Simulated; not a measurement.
Starting geometry of a relaxation: S4, start arrangement: zigzag chain; pre-relaxed with B3LYP (VWN5)-D3(BJ)/def2-TZVP. The geometry shown is the pre-relaxed one.

```xyz
4

S     -0.5006     0.0000    -2.4402
S      0.5911     0.0000    -0.8490
S     -0.5911     0.0000     0.8490
S      0.5006     0.0000     2.4402
```
Charge 0, spin multiplicity 1.

Level of theory: frozen-core MP2/def2-TZVP, restricted.

The run did not converge; its last values are not results. Cause: geometry relaxation stalled after 115 steps at max|allowed force component| = 2.35e-2 eV/Å: a line search along the steepest descent rejected every trial down to a displacement of 3.3e-7 Å, where the energy changed by +3.26e-4 eV against the -1.93e-8 eV the forces predict: the energy disagrees with the forces at that scale, which further steps cannot mend.

It made 115 energy evaluations.
